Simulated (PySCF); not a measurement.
Compound: C4H7F.
SMILES with atom numbers: `[F:1][CH2:2][CH:3]1[CH2:4][CH2:5]1` (hydrogens: H6, H7 on C2; H8 on C3; H9, H10 on C4; H11, H12 on C5)

The closed-shell SCF was solved with PySCF and density fitting under several settings on one GFN2-xTB geometry (grid level 2 and gas phase unless stated).

| settings | basis functions | SCF cycles | E (Eh) | HOMO (eV) | LUMO (eV) | dipole (D) |
| --- | --- | --- | --- | --- | --- | --- |
| PBE0/pcSseg-1 | 120 | 12 | -256.1311 | -8.46 | 1.63 | 1.90 |
| CAM-B3LYP/def2-SVPD | 159 | 12 | -256.1552 | -9.93 | 1.51 | 2.04 |

Estimate the rows for these settings: (1) B97-2/def2-SVPD, IEF-PCM chloroform, grid level 3; (2) X3LYP/6-31G.

```
                                         settings  basis functions  SCF cycles     E (Eh)  HOMO (eV)  LUMO (eV)  dipole (D)
B97-2/def2-SVPD, IEF-PCM chloroform, grid level 3              159          12  -256.1971      -8.09       1.13        2.30
                                      X3LYP/6-31G               59          11  -256.2610      -8.08       2.70        2.04
```

Over all rows, what range does the HOMO–LUMO gap span?

From 9.22 eV (B97-2/def2-SVPD, IEF-PCM chloroform, grid level 3) to 11.44 eV (CAM-B3LYP/def2-SVPD). The functional of the narrowest has 21 % exact exchange, that of the widest range-separated exact exchange.

And the dipole moment?

From 1.90 D (PBE0/pcSseg-1) to 2.30 D (B97-2/def2-SVPD, IEF-PCM chloroform, grid level 3); the largest is 1.21 times the smallest, and the median is 2.04 D.

Cycle counts include a coarse-grid stage where the run had one. The structure is a single GFN2-xTB conformer; no vibrational corrections.

Conformer computed: `[F:1][CH2:2][CH:3]1[CH2:4][CH2:5]1`: F1–C2–C3–C4 -156°.

Wall-clock times with 12 atoms in the input: X3LYP/6-31G NMR shielding, 3.7 s; PBE0/pcSseg-1 NMR shielding, 7.7 s; B97-2/def2-SVPD indirect spin-spin coupling, 20 s; TDDFT CAM-B3LYP/def2-SVPD, 21 s. They ran on one thread of Intel Xeon Platinum 8488C (where recorded). This isn't a like-for-like benchmark. Some hosts were shared with other jobs.
